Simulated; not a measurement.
System: 1T (CdI2-type) PdTe₂. Method: r²SCAN (PAW).

Numerical settings: plane-wave cutoff 560 eV, 18×18×12 k mesh (along the axes of the cell as run), Fermi–Dirac smearing 0.05 eV, scalar-relativistic PAW data made under PBE.

Properties against volume:

Shape and atoms are relaxed at each volume.

```json
[
 {"V (Å³/atom)": "24.052", "P (GPa)": "2.42", "c (Å)": "5.112", "a (Å)": "4.037"},
 {"V (Å³/atom)": "24.553", "P (GPa)": "1.09", "c (Å)": "5.174", "a (Å)": "4.054"},
 {"V (Å³/atom)": "25.054", "P (GPa)": "0.00", "c (Å)": "5.240", "a (Å)": "4.070"},
 {"V (Å³/atom)": "25.555", "P (GPa)": "-0.84", "c (Å)": "5.314", "a (Å)": "4.082"},
 {"V (Å³/atom)": "26.057", "P (GPa)": "-1.46", "c (Å)": "5.398", "a (Å)": "4.089"}
]
```

Note: the cell comes from a level without a dispersion term, which matters for the spacing of layers, chains or molecules; the bulk modulus comes from volumes at which shape and atoms were relaxed.

The program is an electronic-structure code.
